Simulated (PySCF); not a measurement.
# C3H9OP (trimethylphosphine oxide): levels of theory compared

Aim: a comparison of 3 runs (HF/STO-3G, HF/3-21G, r2SCAN/6-31G**) of C3H9OP (trimethylphosphine oxide). 

Program for the calculation: PySCF 2.14.0.

## 1. The structure to begin with

C3H9OP: 14 atoms, total charge 0, spin state singlet. As SMILES, `CP(C)(C)=O`. The shape is that of a GFN2-xTB optimisation.

Bond lengths: C1–P2 1.834 Å, P2–C3 1.833 Å, P2–C4 1.834 Å, P2–O5 1.468 Å, C1–H6 1.088 Å, C1–H7 1.085 Å, C1–H8 1.088 Å, C3–H9 1.088 Å, C3–H10 1.088 Å, C3–H11 1.085 Å, C4–H12 1.085 Å, C4–H13 1.088 Å, C4–H14 1.088 Å. Some angles: C1–P2–C3 105.2°, C1–P2–C4 105.2°, C1–P2–O5 113.5°, C3–P2–C4 105.2°, C3–P2–O5 113.5°, C4–P2–O5 113.4°, P2–C1–H6 108.0°, P2–C1–H7 112.2°, P2–C1–H8 108.0°, P2–C3–H9 107.9°.

## 2. Energy and gradient at HF/STO-3G (run 1)

run.py reads:

```python
import pyscf.grad
from pyscf import gto

mol = gto.Mole()
mol.atom = '''
C     -3.001754     1.024761     0.321707
P      0.328264     0.882540    -0.626482
C      2.100714     0.556052     2.332565
C      0.684440    -2.163037    -2.241253
O      1.132966     3.047146    -2.163566
H     -3.281226     2.754238     1.398152
H     -3.558751    -0.598703     1.444223
H     -4.143376     1.125370    -1.385396
H      1.869468     2.295337     3.404587
H      4.090426     0.339376     1.860794
H      1.464651    -1.045094     3.445273
H      0.083110    -3.736348    -1.071664
H      2.664136    -2.381546    -2.752726
H     -0.433050    -2.100109    -3.966195
'''
mol.unit = 'bohr'
mol.basis = 'sto-3g'
mol.max_memory = 1860
mol.verbose = 4
mol.build()

calc0 = mol.RHF()
calc0.conv_tol = 1e-10
calc0.kernel()
if not calc0.converged:
    calc0 = calc0.newton().run(calc0.mo_coeff, calc0.mo_occ)

etot = calc0.e_tot
print('E = %.10f Eh' % etot)
grad = calc0.Gradients().kernel()
calc0.analyze()
```

The run is started by

```console
$ OMP_NUM_THREADS=1 python run.py
```

The log of the run:

```text
PySCF version 2.14.0

[... 66 lines left out ...]
converged SCF energy = -528.123717931012
[... 16 lines left out ...]
Two-electron Energy =                  457.871891686422202
[... 5 lines left out ...]
MO #2   energy= -19.9823746615644  occ= 2
[... 3 lines left out ...]
MO #6   energy= -7.41458009750011  occ= 2
[... 3 lines left out ...]
MO #10  energy= -1.17146800710544  occ= 2
[... 3 lines left out ...]
MO #14  energy= -0.676723041903231 occ= 2
[... 3 lines left out ...]
MO #18  energy= -0.544630103025263 occ= 2
[... 3 lines left out ...]
MO #22  energy= -0.460453767602795 occ= 2
[... 3 lines left out ...]
MO #26  energy= 0.459208495548197  occ= 0
[... 3 lines left out ...]
MO #30  energy= 0.689968781325399  occ= 0
[... 3 lines left out ...]
MO #34  energy= 0.726671892481849  occ= 0
[... 3 lines left out ...]
MO #38  energy= 0.810605934626171  occ= 0
[... 16 lines left out ...]
pop of  2 C 1s            1.99978
pop of  2 C 2s            1.06650
pop of  2 C 2px           1.06852
pop of  2 C 2py           1.05013
pop of  2 C 2pz           1.07365
pop of  3 C 1s            1.99978
pop of  3 C 2s            1.06650
pop of  3 C 2px           1.05739
pop of  3 C 2py           1.06856
pop of  3 C 2pz           1.06628
pop of  4 O 1s            1.99993
pop of  4 O 2s            1.84453
pop of  4 O 2px           1.75451
pop of  4 O 2py           1.39626
pop of  4 O 2pz           1.60226
pop of  5 H 1s            0.95467
pop of  6 H 1s            0.96188
pop of  7 H 1s            0.95457
pop of  8 H 1s            0.95454
pop of  9 H 1s            0.95467
pop of  10 H 1s           0.96186
pop of  11 H 1s           0.96187
pop of  12 H 1s           0.95460
pop of  13 H 1s           0.95463
 ** Mulliken atomic charges  **
charge of    0C =     -0.25856
charge of    1P =      0.98644
charge of    2C =     -0.25858
charge of    3C =     -0.25851
charge of    4O =     -0.59749
charge of    5H =      0.04533
charge of    6H =      0.03812
charge of    7H =      0.04543
charge of    8H =      0.04546
charge of    9H =      0.04533
charge of   10H =      0.03814
charge of   11H =      0.03813
charge of   12H =      0.04540
charge of   13H =      0.04537
Dipole moment(X, Y, Z, Debye): -1.06804, -2.87426,  2.04150
```

Wall time 2.9 s (1 thread of Intel Xeon at 2.70GHz, shared host); peak memory 0.12 GiB.

## 3. Energy and forces at HF/3-21G (run 2)

input.xyz reads:

```xyz
14

C     -1.588460     0.542280     0.170240
P      0.173710     0.467020    -0.331520
C      1.111650     0.294250     1.234340
C      0.362190    -1.144630    -1.186020
O      0.599540     1.612480    -1.144910
H     -1.736350     1.457480     0.739870
H     -1.883210    -0.316820     0.764250
H     -2.192580     0.595520    -0.733120
H      0.989280     1.214640     1.801630
H      2.164560     0.179590     0.984690
H      0.775060    -0.553040     1.823160
H      0.043980    -1.977190    -0.567100
H      1.409800    -1.260260    -1.456680
H     -0.229160    -1.111330    -2.098820
```

run.py reads:

```python
# CP(C)(C)=O
from pyscf import gto, scf

system = gto.Mole()
system.atom = 'input.xyz'
system.basis = '3-21g'
system.verbose = 4
system.max_memory = 1860
system.charge = 0
system.build()

calc0 = scf.RHF(system)
calc0.conv_tol = 1e-10
calc0.kernel()
if not calc0.converged:
    calc0 = calc0.newton().run(calc0.mo_coeff, calc0.mo_occ)

energy = calc0.e_tot
print(f'total energy: {energy:.8f} hartree')
grad = calc0.nuc_grad_method().kernel()
dip = calc0.dip_moment()
pop, q = calc0.mulliken_pop()
```

The run is started by

```console
$ OMP_NUM_THREADS=1 python run.py
```

The log of the run:

```text
PySCF version 2.14.0

[... 68 lines left out ...]
converged SCF energy = -531.610530159039
total energy: -531.61053016 hartree
[... 11 lines left out ...]
Dipole moment(X, Y, Z, Debye): -1.36895, -3.68402,  2.61697
[... 43 lines left out ...]
pop of  4 O 3s            1.55680
pop of  4 O 2px           0.72256
pop of  4 O 2py           0.65321
pop of  4 O 2pz           0.69307
pop of  4 O 3px           0.97235
pop of  4 O 3py           0.86811
pop of  4 O 3pz           0.92801
pop of  5 H 1s            0.45640
pop of  5 H 2s            0.29195
pop of  6 H 1s            0.46056
pop of  6 H 2s            0.31281
pop of  7 H 1s            0.45637
pop of  7 H 2s            0.29165
pop of  8 H 1s            0.45634
pop of  8 H 2s            0.29161
pop of  9 H 1s            0.45636
pop of  9 H 2s            0.29199
pop of  10 H 1s           0.46052
pop of  10 H 2s           0.31281
pop of  11 H 1s           0.46063
pop of  11 H 2s           0.31273
pop of  12 H 1s           0.45633
pop of  12 H 2s           0.29184
pop of  13 H 1s           0.45636
pop of  13 H 2s           0.29186
 ** Mulliken atomic charges  **
charge of    0C =     -1.08091
charge of    1P =      1.84921
charge of    2C =     -1.08111
charge of    3C =     -1.08075
charge of    4O =     -0.79731
charge of    5H =      0.25165
charge of    6H =      0.22663
charge of    7H =      0.25198
charge of    8H =      0.25205
charge of    9H =      0.25164
charge of   10H =      0.22668
charge of   11H =      0.22664
charge of   12H =      0.25183
charge of   13H =      0.25177
```

It took 5.1 s on 1 thread of Intel Xeon at 2.70GHz, shared host; peak memory 0.14 GiB.

## 4. Energy and gradient at r2SCAN/6-31G(d,p) (spherical functions) (run 3)

job.py reads:

```python
# CP(C)(C)=O
from pyscf import gto, dft

system = gto.Mole()
system.atom = '''
C     -3.001754     1.024761     0.321707
P      0.328264     0.882540    -0.626482
C      2.100714     0.556052     2.332565
C      0.684440    -2.163037    -2.241253
O      1.132966     3.047146    -2.163566
H     -3.281226     2.754238     1.398152
H     -3.558751    -0.598703     1.444223
H     -4.143376     1.125370    -1.385396
H      1.869468     2.295337     3.404587
H      4.090426     0.339376     1.860794
H      1.464651    -1.045094     3.445273
H      0.083110    -3.736348    -1.071664
H      2.664136    -2.381546    -2.752726
H     -0.433050    -2.100109    -3.966195
'''
system.max_memory = 1860
system.unit = 'bohr'
system.basis = '6-31g**'
system.verbose = 4
system.spin = 0
system.build()

ks = dft.RKS(system, xc='r2scan')
ks.conv_tol = 1e-10
ks.grids.level = 5
ks.kernel()
if not ks.converged:
    ks = ks.newton().run(ks.mo_coeff, ks.mo_occ)

energy = ks.e_tot
print('E = %.10f Eh' % energy)
grad = ks.nuc_grad_method().kernel()
ks.analyze()
```

The run is started by

```console
$ OMP_NUM_THREADS=1 python job.py
```

The log of the run:

```text
PySCF version 2.14.0

[... 105 lines left out ...]
Two-electron Energy =                  455.534219841901233
[... 12 lines left out ...]
MO #9   energy= -4.66360301878612  occ= 2
[... 10 lines left out ...]
MO #20  energy= -0.368869051777819 occ= 2
[... 10 lines left out ...]
MO #31  energy= 0.133804358994501  occ= 0
[... 10 lines left out ...]
MO #42  energy= 0.451727505405073  occ= 0
[... 10 lines left out ...]
MO #53  energy= 0.783593998041766  occ= 0
[... 10 lines left out ...]
MO #64  energy= 0.996737805837846  occ= 0
[... 10 lines left out ...]
MO #75  energy= 1.58057204933155   occ= 0
[... 10 lines left out ...]
MO #86  energy= 2.06167933142486   occ= 0
[... 10 lines left out ...]
MO #97  energy= 2.38409580103565   occ= 0
[... 10 lines left out ...]
MO #108 energy= 2.89897046708616   occ= 0
[... 10 lines left out ...]
MO #119 energy= 3.51107545048586   occ= 0
[... 97 lines left out ...]
pop of  9 H 2s            0.00748
pop of  9 H 2px           0.00064
pop of  9 H 2py           0.00004
pop of  9 H 2pz           0.00009
pop of  10 H 1s           0.86806
pop of  10 H 2s           0.00662
pop of  10 H 2px          0.00012
pop of  10 H 2py          0.00043
pop of  10 H 2pz          0.00028
pop of  11 H 1s           0.86807
pop of  11 H 2s           0.00662
pop of  11 H 2px          0.00010
pop of  11 H 2py          0.00047
pop of  11 H 2pz          0.00026
pop of  12 H 1s           0.85545
pop of  12 H 2s           0.00749
pop of  12 H 2px          0.00058
pop of  12 H 2py          0.00008
pop of  12 H 2pz          0.00010
pop of  13 H 1s           0.85547
pop of  13 H 2s           0.00749
pop of  13 H 2px          0.00019
pop of  13 H 2py          0.00007
pop of  13 H 2pz          0.00051
 ** Mulliken atomic charges  **
charge of    0C =     -0.55128
charge of    1P =      1.30215
charge of    2C =     -0.55130
charge of    3C =     -0.55122
charge of    4O =     -0.83954
charge of    5H =      0.13621
charge of    6H =      0.12446
charge of    7H =      0.13638
charge of    8H =      0.13642
charge of    9H =      0.13620
charge of   10H =      0.12448
charge of   11H =      0.12447
charge of   12H =      0.13630
charge of   13H =      0.13628
Dipole moment(X, Y, Z, Debye): -1.17079, -3.15057,  2.23832
```

Run time: 1.9 min. Hardware: 1 thread of Intel Xeon at 2.70GHz, shared host; peak memory 1.3 GiB.

## 5. The series

```tsv
run	level	integration grid	energy (Eh)	dipole moment (D)	HOMO energy (eV)	LUMO energy (eV)	wall time
1	HF/STO-3G	–	-528.123718	3.68	-6.12	12.50	2.9 s
2	HF/3-21G	–	-531.610530	4.72	-10.42	6.28	5.1 s
3	r2SCAN/6-31G** (spherical functions)	5	-536.202438	4.04	-6.09	1.68	1.9 min
```

## 6. Outcome

| quantity | value |
| --- | --- |
| run 3: total energy | -536.20244 Eh |
| run 3: dipole moment | 4.04 D |
| run 3: HOMO energy | -6.09 eV |
| run 3: LUMO energy | 1.68 eV |
| run 3: HOMO–LUMO gap | 7.77 eV |
| run 3: largest force on an atom | 2.166 eV/Å |

**Reading.** The dipole moment (its size) runs from 3.68 D (HF/STO-3G) to 4.72 D (HF/3-21G). The HOMO–LUMO gap runs from 7.77 eV (r2SCAN/6-31G**) to 18.61 eV (HF/STO-3G). The two ends differ in method and basis. In run 1 the basis is minimal, so the values are rough. All runs together took 2.1 min, the longest 1.9 min.
